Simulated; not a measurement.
An input meant for BH2(SMe) (CH₅BS) (charge 0, singlet).

```yaml
crystal:
  periodic: [false, false, false]
  atoms:
    - {symbol: B, position_ang: [0.535276, 1.041827, -1.069878]}
    - {symbol: H, position_ang: [1.536648, 0.947667, -0.426989]}
    - {symbol: H, position_ang: [0.443265, 1.746318, -2.027677]}
    - {symbol: S, position_ang: [-0.900149, 0.134577, -0.648508]}
    - {symbol: C, position_ang: [-0.463690, -0.821958, 0.823057]}
    - {symbol: H, position_ang: [0.584327, -0.664943, 1.070252]}
    - {symbol: H, position_ang: [-0.643370, -1.878332, 0.624875]}
    - {symbol: H, position_ang: [-1.092297, -0.505156, 1.654858]}
basis:
  gaussian: {orbitals: "6-31++G**", final_grid: {core_spheres: 1, valence_spheres: 1, degree: 3}}
hamiltonian: {xc: {name: r2SCAN}}
scf: {omitted_lower_state_checks: [starts]}
```

```sh
$ dft run in.yaml --threads 4 --pin off --events-out ev --progress --plain --max-ram 3916MiB
```

It prints (some lines left out):

```
Functional definition: r2SCAN
928 factors; their error is unknown
mean field evaluation 1: about -12620.8203 eV, gradient 5.3e1 eV
mean field evaluation 2: about -12615.7483 eV, gradient 6.6e1 eV
mean field evaluation 4: about -12628.2489 eV, gradient 2.3e0 eV
mean field evaluation 8: about -12614.5320 eV, gradient 2.1e1 eV
mean field evaluation 16: about -12621.4323 eV, gradient 2.3e-1 eV
mean field evaluation 32: about -12665.1615 eV, gradient 2.3e-5 eV
a density is far from that of the atoms, so the factors are made again for it
934 factors; integrals over basis functions are off by at most 4.8e-4 eV
mean field -12665.16083699 eV, -465.4360760050 hartree, gradient 1.9e-5 eV, S^2 0.000000; 0 other end points of the search recorded, 0 dependent functions left out
reference -12665.16089319 eV, -465.4360780702 hartree; 16, 16 occupied and 75, 75 virtual orbitals, 934 factors
Total energy: -12665.16089319 eV, -465.4360780702 hartree
Checks for a lower state left out: starts
```

In this input the integration grid is far too coarse. Self-consistency was reached. The result belongs to that input, not to the species as meant.

The 6-31G sets use Cartesian d functions.

Time and hardware: the calculation behind this (8 atoms in its input) took 2.2 s on 4 threads of Arm Neoverse V1. The host was shared with other jobs. The program was a development build.
